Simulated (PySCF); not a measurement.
All of these have the formula C5H7Cl. Method used: TDDFT B3LYP/def2-SVPD, vertical, gas phase, core orbitals frozen in the response in PySCF. Geometries: GFN2-xTB; one conformer of each isolated species. Triplets are in the Tamm–Dancoff approximation.

A. `ClC1=CCCC1`
B. `C[C@]1(Cl)C=CC1`
C. `ClC[C@@H]1[C@@H]2[C@H]1C2`

Lowest singlet levels (six at most, fewer where fewer were computed) with oscillator strengths:

1. 198 nm (f 0.039); 193 nm (f 0.003); 182 nm (f 0.087); 177 nm (f 0.016); 171 nm (f 0.052); 165 nm (f 0.008); T1 4.32 eV
2. 186 nm (f 0.002); 175 nm (f 0.007); 174 nm (f 0.008); 173 nm (f 0.006); 170 nm (f 0.039); 168 nm (f 0.034); T1 6.33 eV
3. 203 nm (f 0.002); 193 nm (f 0.226); 193 nm (f 0.028); 175 nm (f 0.001); 175 nm (f 0.002); 173 nm (f 0.001); T1 4.19 eV

Task: Match each spectrum to its molecule.

Result: 1 = B, 2 = C, 3 = A.
- A: S1 at 6.09 eV, HOMO→LUMO+1 (95%); Löwdin shares by element: HOMO carbon 62% or more, chlorine 21% (atoms not listed hold the other 17%); LUMO carbon 62% or more, chlorine 11%, hydrogen 7% or more (atoms not listed hold the other 20%); HOMO -6.68 and LUMO -0.02 eV.
- B: S1 at 6.25 eV, HOMO→LUMO (61%), HOMO-2→LUMO (31%); Löwdin shares by element: HOMO carbon 65% or more, chlorine 20%; LUMO carbon 67% or more, chlorine 13% (atoms not listed hold the other 20%); HOMO -7.40 and LUMO -0.51 eV.
- C: S1 at 6.65 eV, HOMO→LUMO (98%); Löwdin shares by element: HOMO carbon 80% or more (atoms not listed hold the other 20%); LUMO chlorine 46%, carbon 22% or more, hydrogen 13% or more (atoms not listed hold the other 19%); HOMO -7.31 and LUMO 0.21 eV.

Cost: 3 timed runs behind this (TDDFT B3LYP/def2-SVPD; inputs of 13 atoms) took 18 to 35 s of wall time each, on one thread of AMD EPYC 7R13 (where recorded). Some hosts were shared with other jobs.
